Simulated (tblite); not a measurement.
System: CH₂, triplet: map of symmetric stretch and bend. Scanned: C-H bond length and H-C-H angle.

Method: GFN2-xTB, 300 K electronic temperature run with tblite.

Energy in kcal/mol above the lowest grid point; x is the C-H bond length (Å), y the H-C-H angle (°).

```
|41001346999|
|41001346899|
|31000235899|
|31000235799|
|41000234789|
|41000134689|
|41000234689|
|52100234689|
|63211345789|
|85323456899|
|98666678999|
|99988999999|
```
Scale: ten equal steps from 0.0 (start of '0') to 56.4 (end of '9'), in the order '0123456789'; x runs from 0.920 to 1.46, y from 70.0 (bottom) to 180 (top).

Values above 56 kcal/mol are shown as the top step.

Task: Where are the minima of this surface on the grid?

Result: Points that lie below all their neighbours on the grid: x = 1.07, y = 138.40 (0.0 kcal/mol).
